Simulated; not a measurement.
**Lattice constants (Å) in related cells**

A. LaB6 (Pm-3m)
B. CeB6 (Pm-3m), parallel moments

Plane-wave PAW calculations with the program, its default PAW set. Each column's cells are at rest at that level. The structures are the rest points that the relaxations reached, not proven lowest. Distinct lengths of the conventional cell; for sheets those of the run's cell.

| cell | PBE |
|---|---|
| A | 4.155 |
| B | 4.119 |

With PBE the first length of A exceeds that of B by 0.036 Å.
